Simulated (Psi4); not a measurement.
**SOF2 (thionyl fluoride): HF/STO-3G**

Aim: the vertical singlet–triplet gap of SOF2 (thionyl fluoride) at HF/STO-3G, from 2 runs. 

The results are computed with Psi4 1.11.

**1. The structure to begin with**

SOF2 has 4 atoms, charge 0, and is taken as a singlet. As SMILES, `O=S(F)F`. Geometry: relaxed at PBE0-D4/def2-TZVP.

Bond lengths: O1–S2 1.419 Å, S2–F3 1.588 Å, S2–F4 1.588 Å. Angles: O1–S2–F3 106.5°, O1–S2–F4 106.4°, F3–S2–F4 93.0°.

**2. Energy and gradient at HF/STO-3G**

f2os.xyz

```xyz
4
F2OS
O      0.932400     0.066600    -1.017800
S     -0.151300    -0.426200    -0.245700
F     -1.124400     0.804200     0.000400
F      0.343300    -0.444600     1.263100
```

f2os.py

```python
import psi4

psi4.set_memory(1600000000)
psi4.set_num_threads(1)
psi4.core.set_output_file('psi4.out', False)

with open('f2os.xyz') as f:
    atoms = ''.join(f.readlines()[2:])
geom = psi4.geometry('0 1\n' + atoms + 'symmetry c1\nno_reorient\nno_com')

psi4.set_options({
    'puream': True,
    'e_convergence': 1e-09,
    'd_convergence': 1e-08,
    'scf_type': 'pk',
})

result = psi4.gradient("hf/STO-3G")
print('gradient / Eh bohr^-1')
print(result.np.round(6))
for k, v in sorted(psi4.core.scalar_variables().items()):
    print(f'{k:45s} {v:18.10f}')
```

Launch:

```
$ python f2os.py
```

psi4.out:

```text
[...]
  Running in c1 symmetry.
[...]
  Nuclear repulsion =  193.929517133174812
[...]
  Multiplicity = 1
[...]
  Nalpha       = 21
  Nbeta        = 21
[...]
    Number of basis functions: 24
[...]
   @RHF iter   1:  -662.63556346649079   -8.23352e-01   2.00667e-02 DIIS/ADIIS
[...]
   @RHF iter  12:  -662.83980334623800   -1.13687e-13   3.00498e-09 DIIS
[...]
    Orbital Energies [Eh]
    ---------------------
    Doubly Occupied:
       1A    -91.134429     2A    -25.927399     3A    -25.927212
       4A    -20.109094     5A     -8.998486     6A     -6.631512
       7A     -6.629511     8A     -6.626077     9A     -1.580853
      10A     -1.508727    11A     -1.312216    12A     -0.841325
      13A     -0.639765    14A     -0.634549    15A     -0.575945
      16A     -0.517333    17A     -0.489515    18A     -0.483852
      19A     -0.406186    20A     -0.319616    21A     -0.286980
[...]
  @RHF Final Energy:  -662.83980334623800
   => Energetics <=
    Nuclear Repulsion Energy =            193.9295171331748122
    One-Electron Energy =               -1310.3774782843734101
    Two-Electron Energy =                 453.6081578049604559
    Total Energy =                       -662.8398033462381136
[...]
 Multipole Moments:
 ------------------------------------------------------------------------------------
     Multipole            Electronic (a.u.)      Nuclear  (a.u.)        Total (a.u.)
 ------------------------------------------------------------------------------------
 L = 1.  Multiply by 2.5417464519 to convert [e a0] to [Debye]
 Dipole X            :          3.0749531           -3.7633896           -0.6884365
 Dipole Y            :          5.1744222           -5.7636647           -0.5892425
 Dipole Z            :          1.5440427           -1.3267767            0.2172659
 Magnitude           :                                                    0.9318562
[...]
  -Total Gradient:
     Atom            X                  Y                   Z
    ------   -----------------  -----------------  -----------------
       1       -0.170529930926    -0.083727547494     0.115398085574
       2        0.156142630966     0.148116703930    -0.035023854849
       3        0.037031343723    -0.057590306722    -0.014519613472
       4       -0.022644043764    -0.006798849720    -0.065854617255
[...]
```

On the terminal:

```text
gradient / Eh bohr^-1
[[-0.17053  -0.083728  0.115398]
 [ 0.156143  0.148117 -0.035024]
 [ 0.037031 -0.05759  -0.01452 ]
 [-0.022644 -0.006799 -0.065855]]
CURRENT ENERGY                                   -662.8398033462
CURRENT REFERENCE ENERGY                         -662.8398033462
DD SOLVATION ENERGY                                 0.0000000000
HF KINETIC ENERGY                                 656.3242196872
HF POTENTIAL ENERGY                             -1319.1640230335
HF TOTAL ENERGY                                  -662.8398033462
HF VIRIAL RATIO                                     2.0099273857
NUCLEAR REPULSION ENERGY                          193.9295171332
ONE-ELECTRON ENERGY                             -1310.3774782844
PCM POLARIZATION ENERGY                             0.0000000000
PE ENERGY                                           0.0000000000
SCF ITERATION ENERGY                             -662.8398033462
SCF ITERATIONS                                     12.0000000000
SCF TOTAL ENERGY                                 -662.8398033462
TWO-ELECTRON ENERGY                               453.6081578050
```

Run time: 2.5 s. Hardware: 1 thread of Intel Xeon Platinum 8259CL at 2.50GHz (Skylake/Cascade Lake), shared host; peak memory 0.18 GiB.

**3. The triplet: the energy at UHF/STO-3G**

run.py

```python
import numpy as np
from ase.calculators.psi4 import Psi4
from ase import Atoms

a = Atoms(['O', 'S', 'F', 'F'], positions=[
    [0.932400, 0.066600, -1.017800],
    [-0.151300, -0.426200, -0.245700],
    [-1.124400, 0.804200, 0.000400],
    [0.343300, -0.444600, 1.263100],
])
calc = Psi4(atoms=a, method='hf', basis='STO-3G', memory='1600MB', num_threads=1, charge=0, multiplicity=3, label='f2os', reference='uhf')
calc.psi4.set_options({'puream': True, 'e_convergence': 1e-09, 'd_convergence': 1e-08, 'scf_type': 'pk', 'maxiter': 100})
a.calc = calc

print(f'energy: {a.get_potential_energy():.6f} eV')
```

Launch:

```
$ python run.py
```

f2os.dat:

```text
[...]
  Running in c1 symmetry.
[...]
  Nuclear repulsion =  193.929517133174812
[...]
  Multiplicity = 3
[...]
  Nalpha       = 22
  Nbeta        = 20
[...]
    Number of basis functions: 24
[...]
   @UHF iter   1:  -662.44404464242837   -6.31833e-01   1.82507e-02 DIIS/ADIIS
[...]
   @UHF iter  21:  -662.68560042563070   -1.25056e-12   9.31979e-09 DIIS
[...]
   @S^2 Observed:                2.075756520E+00
[...]
    Orbital Energies [Eh]
    ---------------------
    Alpha Occupied:
       1A    -91.005122     2A    -25.868720     3A    -25.868547
       4A    -20.330104     5A     -8.889981     6A     -6.530833
       7A     -6.522668     8A     -6.512410     9A     -1.570589
      10A     -1.496727    11A     -1.442598    12A     -0.860216
      13A     -0.690813    14A     -0.674170    15A     -0.614687
      16A     -0.517926    17A     -0.515623    18A     -0.488907
      19A     -0.475645    20A     -0.442088    21A     -0.393464
      22A     -0.069628
    Alpha Virtual:
      23A      0.389944    24A      0.539972
[...]
  @UHF Final Energy:  -662.68560042563070
   => Energetics <=
    Nuclear Repulsion Energy =            193.9295171331748122
    One-Electron Energy =               -1311.2248831758554388
    Two-Electron Energy =                 454.6097656170499022
    Total Energy =                       -662.6856004256306960
  UHF NO Occupations:
  HONO-2 :   20  A 1.9618563
  HONO-1 :   21  A 1.0000000
[...]
 Multipole Moments:
 ------------------------------------------------------------------------------------
     Multipole            Electronic (a.u.)      Nuclear  (a.u.)        Total (a.u.)
 ------------------------------------------------------------------------------------
 L = 1.  Multiply by 2.5417464519 to convert [e a0] to [Debye]
 Dipole X            :         -0.7134202            0.6345250           -0.0788952
 Dipole Y            :          0.2140293           -0.4738255           -0.2597962
 Dipole Z            :          1.0408479           -1.2061231           -0.1652752
 Magnitude           :                                                    0.3178591
[...]
```

On the terminal:

```text
energy: -18032.593686 eV
```

It took 2.4 s on 1 thread of Intel Xeon Platinum 8259CL at 2.50GHz (Skylake/Cascade Lake), shared host; peak memory 0.19 GiB.

**4. Results**

At HF/STO-3G:

| quantity | value |
| --- | --- |
| singlet: total energy | -662.83980 Eh |
| singlet: dipole moment | 2.37 D |
| singlet: HOMO energy | -7.81 eV |
| singlet: LUMO energy | 9.02 eV |
| singlet: HOMO–LUMO gap | 16.83 eV |
| singlet: largest force on an atom | 11.430 eV/Å |
| triplet: total energy | -662.68560 Eh |
| triplet: dipole moment | 0.81 D |
| triplet: HOMO energy (highest over α and β) | -1.89 eV |
| triplet: LUMO energy (lowest over α and β) | 6.30 eV |
| triplet: ⟨S²⟩ | 2.076 |
| vertical energy of the triplet above the singlet | 4.196 eV |

**Reading.** At this shape the triplet lies 4.20 eV (97 kcal/mol) above the singlet. In a minimal basis such a difference can be off by several eV, whatever the method.
